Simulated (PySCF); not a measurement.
Stepwise substitution at one centre (C F-H). All species are isolated molecules in the gas phase. Strings in code marks are SMILES.

Computed with PBE-D3(BJ)/def2-TZVP // B3LYP-D3(BJ)/def2-TZVP (PySCF). Excitations are Tamm–Dancoff values on a coarser integration grid. The basis has no diffuse functions, so Rydberg states are missing or too high.

```
species                               S1 oscillator strength  HOMO (eV)  S1–T1 gap (TDA) (eV)  T1 excitation (TDA) (eV)
------------------------------------  ----------------------  ---------  --------------------  ------------------------
0 of 4 F replaced by H (`FC(F)(F)F`)                     [?]     -10.33                     –                         –
1 of 4 F replaced by H (`FC(F)F`)                      0.000      -9.46                  0.79                     10.07
2 of 4 F replaced by H                                   [?]      -8.08                  0.50                      8.66
3 of 4 F replaced by H (`CF`)                            [?]      -7.95                  0.40                      8.47
```

Q: What belongs in the gaps?

A: 
- 0 of 4 F replaced by H (`FC(F)(F)F`), S1 oscillator strength: 0.000
- 2 of 4 F replaced by H, S1 oscillator strength: 0.081
- 3 of 4 F replaced by H (`CF`), S1 oscillator strength: 0.029
